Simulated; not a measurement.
in.yaml

```yaml
crystal:
  periodic: [false, false, false]
  atoms:
    - {symbol: B, position_ang: [0.000000, 0.000000, 1.484785]}
    - {symbol: Al, position_ang: [0.000000, 0.000000, -0.755666]}
    - {symbol: H, position_ang: [0.000000, 1.004980, 2.151421]}
    - {symbol: H, position_ang: [0.000000, -1.004980, 2.151421]}
basis:
  gaussian: {orbitals: def2-mTZVP}
total_charge: 1
magnetization: {spin_polarized: true, initial_magnetization: 1}
correlation: {method: bccd, electrons: outside_noble_gas}
scf: {lower_state_search: off}
```

```sh
$ dft run in.yaml --threads 1 --pin off --events-out ev --progress --plain --max-ram 2393MiB
```

The program prints:

```
these checks for a lower state are left out or cut short: stability, starts, cluster_reference, orbital_swaps, neighbouring_geometries, increment
439 factors; integrals over basis functions are off by at most 9.4e-4 eV
mean field evaluation 1: about -7275.8393 eV, gradient 1.3e1 eV
mean field evaluation 2: about -7275.8365 eV, gradient 1.3e1 eV
mean field evaluation 4: about -7277.6047 eV, gradient 1.5e0 eV
mean field evaluation 8: about -7277.6594 eV, gradient 4.2e-2 eV
mean field -7277.65888520 eV, -267.4490310566 hartree, gradient 9.2e-7 eV, S^2 0.785556; 0 other end points of the search recorded, 0 dependent functions left out
6 core orbitals not correlated: weight in the atoms' cores, before any rotation towards them, 1.000 or more for the frozen orbitals, at most 0.000 for the correlated occupied ones
reference -7277.65888520 eV, -267.4490310566 hartree; 4, 3 occupied and 37, 38 virtual orbitals, 439 factors
second order -2.36467981 eV of doubles, -0.00000000 eV of singles
cycle   1  -2.83711790 eV  change   -4.7e-1 eV  update   6.4e-2
cycle   2  -3.06275936 eV  change   -2.3e-1 eV  update   3.1e-2
cycle   3  -3.08432961 eV  change   -2.2e-2 eV  update   1.2e-2
cycle   4  -3.08472536 eV  change   -4.0e-4 eV  update   5.4e-3
cycle   5  -3.08613207 eV  change   -1.4e-3 eV  update   2.6e-3
cycle   6  -3.08645723 eV  change   -3.3e-4 eV  update   1.1e-3
cycle   7  -3.08678601 eV  change   -3.3e-4 eV  update   4.5e-4
cycle   8  -3.08697204 eV  change   -1.9e-4 eV  update   1.3e-4
cycle   9  -3.08693604 eV  change    3.6e-5 eV  update   3.6e-5
cycle  10  -3.08693845 eV  change   -2.4e-6 eV  update   1.1e-5
cycle  11  -3.08693743 eV  change    1.0e-6 eV  update   4.3e-6
Total energy: -7280.74582262 eV, -267.5624739145 hartree
Checks for a lower state left out: stability, starts, cluster_reference, orbital_swaps, neighbouring_geometries, increment
```

Ran on 1 thread of AMD EPYC 9R05, shared host: 0.45 s wall, 0.16 GiB peak host memory.
